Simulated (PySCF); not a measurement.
# SiH₄O: electronic excitations at several levels of theory, part 2 of 2

PySCF 2.14.0. Atoms count from 0. The steps go on from the part before.

## Step 10: Ultraviolet spectrum: PBE0/aug-cc-pVTZ

The job: settings as JSON, then the geometry in Å.

```
{"job": {"kind": "uv", "xc": "PBE0", "basis": "aug-cc-pVTZ"}, "charge": 0, "multiplicity": 1}
O      1.366451    -0.081325     0.520147
Si    -0.205299     0.132651     0.012406
H      2.047448    -0.059532    -0.157362
H     -0.642299    -0.947137    -0.928514
H     -0.394921     1.445709    -0.682470
H     -1.048795     0.093064     1.236899
```

With the program's defaults for keys left out, this is: TDDFT PBE0/aug-cc-pVTZ, vertical, gas phase, core orbitals frozen in the response.

What it wrote:

```text
coarse grid: 5192 points
cycle   1  E = -366.9020506471  dE = -2.902e-02  |g| = 6.977e-01  |ddm| = 4.440e+00
cycle   2  E = -366.7224955749  dE =  1.796e-01  |g| = 1.195e+00  |ddm| = 1.959e+00
cycle   3  E = -366.9867386070  dE = -2.642e-01  |g| = 5.228e-02  |ddm| = 1.258e+00
cycle   4  E = -366.9873326750  dE = -5.941e-04  |g| = 1.033e-02  |ddm| = 1.085e-01
cycle   5  E = -366.9873512116  dE = -1.854e-05  |g| = 1.382e-03  |ddm| = 1.501e-02
cycle   6  E = -366.9873517262  dE = -5.146e-07  |g| = 2.601e-04  |ddm| = 2.504e-03
final grid: 44624 points
cycle   7  E = -366.9873540300  dE = -1.880e-05  |g| = 3.556e-03  |ddm| = 8.399e-02
cycle   8  E = -366.9873511977  dE =  2.832e-06  |g| = 5.342e-03  |ddm| = 1.013e-02
cycle   9  E = -366.9873559493  dE = -4.752e-06  |g| = 2.980e-04  |ddm| = 6.070e-03
cycle  10  E = -366.9873559649  dE = -1.560e-08  |g| = 5.046e-05  |ddm| = 4.297e-04
cycle  11  E = -366.9873559654  dE = -5.135e-10  |g| = 7.433e-06  |ddm| = 1.052e-04
converged SCF energy = -366.9873559654

Static polarisability (au): isotropic 34.033, principal 33.550 33.867 34.683

Singlet excitations
state   eV       nm        f      main configurations
  1   6.8007    182.3   0.00215   H->L 0.96
  2   7.5378    164.5   0.00903   H-1->L 0.95
  3   7.8686    157.6   0.04680   H->L+1 0.95
  4   8.3555    148.4   0.02599   H->L+2 0.76, H->L+5 0.08
  5   8.4798    146.2   0.07209   H-1->L+1 0.90
  6   8.4874    146.1   0.02211   H->L+4 0.74, H-2->L 0.10
  7   8.7095    142.4   0.01088   H->L+3 0.76, H-3->L 0.10
  8   8.8092    140.7   0.02901   H->L+6 0.69, H->L+5 0.10, H->L+3 0.10
  9   8.8405    140.2   0.04178   H-2->L 0.55, H->L+5 0.22
 10   8.9399    138.7   0.00330   H->L+5 0.49, H-2->L 0.29, H->L+4 0.09

Triplet excitations (Tamm-Dancoff, eV): 6.4582 7.1102 7.6001 7.8956
```

Wall time 6.7 s (1 thread of Arm Neoverse V1, shared host); peak memory 0.62 GiB.

In short: HOMO -8.76 eV, LUMO -0.51 eV; lowest singlet 6.80 eV.

## Step 11: TDDFT and polarisability: PBE0/def2-TZVPD

The job, as its differences from that of step 10:

```diff
@@ -1,2 +1,2 @@
-{"job": {"kind": "uv", "xc": "PBE0", "basis": "aug-cc-pVTZ"}, "charge": 0, "multiplicity": 1}
+{"job": {"kind": "uv", "xc": "PBE0", "basis": "def2-TZVPD"}, "charge": 0, "multiplicity": 1}
 O      1.366451    -0.081325     0.520147
```

Method: TDDFT PBE0/def2-TZVPD, vertical, gas phase, core orbitals frozen in the response.

What it wrote:

```text
coarse grid: 5192 points
cycle   1  E = -366.9037499671  dE = -3.323e-02  |g| = 6.978e-01  |ddm| = 1.668e+00
cycle   2  E = -366.7232670410  dE =  1.805e-01  |g| = 1.195e+00  |ddm| = 9.175e-01
cycle   3  E = -366.9887208834  dE = -2.655e-01  |g| = 5.283e-02  |ddm| = 6.124e-01
cycle   4  E = -366.9893204883  dE = -5.996e-04  |g| = 1.045e-02  |ddm| = 4.167e-02
cycle   5  E = -366.9893384169  dE = -1.793e-05  |g| = 1.250e-03  |ddm| = 7.455e-03
cycle   6  E = -366.9893388434  dE = -4.265e-07  |g| = 2.331e-04  |ddm| = 1.527e-03
final grid: 44624 points
cycle   7  E = -366.9886360070  dE = -1.236e-05  |g| = 3.434e-03  |ddm| = 1.449e-02
cycle   8  E = -366.9886333230  dE =  2.684e-06  |g| = 5.151e-03  |ddm| = 3.938e-03
cycle   9  E = -366.9886377982  dE = -4.475e-06  |g| = 3.081e-04  |ddm| = 2.483e-03
cycle  10  E = -366.9886378136  dE = -1.542e-08  |g| = 4.641e-05  |ddm| = 2.006e-04
cycle  11  E = -366.9886378139  dE = -3.349e-10  |g| = 6.822e-06  |ddm| = 3.839e-05
converged SCF energy = -366.9886378139

Static polarisability (au): isotropic 33.768, principal 33.307 33.580 34.418

Singlet excitations
state   eV       nm        f      main configurations
  1   6.8886    180.0   0.00195   H->L 0.98
  2   7.6144    162.8   0.00998   H-1->L 0.97
  3   8.1424    152.3   0.03953   H->L+1 0.96
  4   8.5384    145.2   0.02338   H->L+2 0.84
  5   8.7297    142.0   0.06778   H-2->L 0.38, H->L+3 0.31, H->L+4 0.23
  6   8.7528    141.7   0.06529   H-1->L+1 0.95
  7   8.9125    139.1   0.00637   H->L+4 0.41, H->L+3 0.33, H-3->L 0.20
  8   9.0329    137.3   0.00205   H-2->L 0.58, H->L+3 0.20, H->L+4 0.16
  9   9.1416    135.6   0.15715   H-3->L 0.53, H-1->L+2 0.15, H->L+4 0.12
 10   9.3643    132.4   0.04108   H-1->L+2 0.76, H-3->L 0.18

Triplet excitations (Tamm-Dancoff, eV): 6.5204 7.1548 7.8025 7.9822
```

It took 3.8 s on 1 thread of Arm Neoverse V1, shared host; peak memory 0.43 GiB.

Key values: HOMO -8.77 eV, LUMO -0.35 eV; lowest singlet 6.89 eV.

## Step 12: Excited states and response: PBE0/6-31+G*

The job, as its differences from that of step 11:

```diff
@@ -1,2 +1,2 @@
-{"job": {"kind": "uv", "xc": "PBE0", "basis": "def2-TZVPD"}, "charge": 0, "multiplicity": 1}
+{"job": {"kind": "uv", "xc": "PBE0", "basis": "6-31+G*"}, "charge": 0, "multiplicity": 1}
 O      1.366451    -0.081325     0.520147
```

Level: TDDFT PBE0/6-31+G*, vertical, gas phase, core orbitals frozen in the response.

What it wrote:

```text
coarse grid: 5192 points
cycle   1  E = -366.8628439027  dE = -2.274e-02  |g| = 6.346e-01  |ddm| = 1.944e+00
cycle   2  E = -366.7162236240  dE =  1.466e-01  |g| = 1.066e+00  |ddm| = 1.109e+00
cycle   3  E = -366.9400509406  dE = -2.238e-01  |g| = 4.107e-02  |ddm| = 7.469e-01
cycle   4  E = -366.9404563291  dE = -4.054e-04  |g| = 6.801e-03  |ddm| = 4.621e-02
cycle   5  E = -366.9404672378  dE = -1.091e-05  |g| = 6.673e-04  |ddm| = 8.663e-03
cycle   6  E = -366.9404674004  dE = -1.626e-07  |g| = 1.326e-04  |ddm| = 1.314e-03
final grid: 44624 points
cycle   7  E = -366.9150375251  dE = -3.988e-06  |g| = 2.862e-03  |ddm| = 7.296e-03
cycle   8  E = -366.9150352577  dE =  2.267e-06  |g| = 4.493e-03  |ddm| = 4.397e-03
cycle   9  E = -366.9150390593  dE = -3.802e-06  |g| = 7.383e-05  |ddm| = 2.735e-03
cycle  10  E = -366.9150390607  dE = -1.448e-09  |g| = 1.886e-05  |ddm| = 1.154e-04
cycle  11  E = -366.9150390608  dE = -1.305e-10  |g| = 3.080e-06  |ddm| = 3.092e-05
converged SCF energy = -366.9150390608

Static polarisability (au): isotropic 27.693, principal 27.521 27.591 27.968

Singlet excitations
state   eV       nm        f      main configurations
  1   6.8690    180.5   0.00169   H->L 0.98
  2   7.6396    162.3   0.01060   H-1->L 0.98
  3   8.0925    153.2   0.06265   H->L+1 0.98
  4   8.7447    141.8   0.09098   H-1->L+1 0.96
  5   8.9051    139.2   0.04905   H-2->L 0.58, H->L+2 0.33
  6   8.9622    138.3   0.01185   H->L+2 0.64, H-2->L 0.35
  7   9.0395    137.2   0.07412   H->L+3 0.59, H-3->L 0.38
  8   9.1962    134.8   0.03573   H-3->L 0.56, H->L+3 0.37
  9   9.3844    132.1   0.00728   H->L+4 0.87
 10   9.5747    129.5   0.03786   H-1->L+2 0.95

Triplet excitations (Tamm-Dancoff, eV): 6.5480 7.2628 7.7799 8.3263
```

It took 1.6 s on 1 thread of Arm Neoverse V1, shared host; peak memory 0.43 GiB.

In short: HOMO -8.75 eV, LUMO -0.37 eV; lowest singlet 6.87 eV.

## Step 13: Run by run: electronic excitations

Excitations and ground-state properties, with basis size and wall time:

| run | lowest singlet (eV) | brightest (eV) | f | gap (eV) | α (Å³) | μ (D) | functions | time |
| --- | --- | --- | --- | --- | --- | --- | --- | --- |
| CAM-B3LYP/def2-SVPD | 7.13 | 9.51 | 0.197 | 10.86 | 4.94 | 1.35 | 79 | 7.9 s |
| wB97X-D/def2-SVPD | 7.29 | 9.63 | 0.210 | 12.30 | 4.94 | 1.33 | 79 | 7.2 s |
| LC-wPBE/def2-SVPD | 7.51 | 9.93 | 0.264 | 13.38 | 4.86 | 1.35 | 79 | 11 s |
| PBE0/6-31G* | 7.24 | 10.20 | 0.090 | 8.97 | 3.57 | 1.48 | 40 | 1.3 s |
| PBE0/def2-SVP | 7.42 | 10.45 | 0.170 | 9.18 | 3.98 | 1.40 | 52 | 1.5 s |
| PBE0/def2-TZVP | 7.08 | 9.99 | 0.156 | 8.74 | 4.52 | 1.36 | 92 | 2.7 s |
| PBE0/aug-cc-pVDZ | 6.77 | 8.49 | 0.073 | 8.21 | 5.04 | 1.28 | 86 | 2.5 s |
| PBE0/aug-cc-pVTZ | 6.80 | 8.48 | 0.072 | 8.25 | 5.04 | 1.28 | 188 | 6.7 s |
| PBE0/def2-TZVPD | 6.89 | 9.14 | 0.157 | 8.43 | 5.00 | 1.29 | 119 | 3.8 s |
| PBE0/6-31+G* | 6.87 | 8.74 | 0.091 | 8.38 | 4.10 | 1.55 | 48 | 1.6 s |

## Step 14: Results

The summary covers parts 1 to 2.

```
                                quantity                        value
                             point group                           Cs
    rotational constants (main isotopes)      76.30, 13.59, 13.33 GHz
    lowest singlet (CAM-B3LYP/def2-SVPD)  7.13 eV (174 nm), f = 0.003
brightest single state of those computed  state 8, 9.51 eV, f = 0.197
                          lowest triplet                      6.75 eV
       vertical ionisation energy (ΔSCF)                     11.45 eV
             range of the lowest singlet              6.77 to 7.51 eV
```

**Reading.** Single values in the summary come from the first run of each kind that ended normally (CAM-B3LYP/def2-SVPD), which need not be the best level. Relaxing lowered the energy by 0.115 eV in 3 steps; the close pair that moved most is Si1–H3, from 1.450 to 1.497 Å. No frequency check was run at this level, so the end point may be a saddle. The lowest singlet, at 7.13 eV, is HOMO→LUMO 0.94 and is weak; of the 10 states computed, the strongest absorption comes from state 8 at 9.51 eV (the last state computed is bright too, and its partners may lie past the list). The lowest triplet lies 0.38 eV below the lowest singlet (triplets in Tamm-Dancoff, singlets in full TDDFT). The orbital energy would give 10.21 eV for ionisation, ΔSCF gives 11.45 eV. The lowest singlet runs from 6.77 eV (PBE0/aug-cc-pVDZ) to 7.51 eV (LC-wPBE/def2-SVPD), while the orbital gap spans 8.21 to 13.38 eV. The lowest state need not be the same one in every run. The runs solved for a few states only, so the brightest column depends on that window.
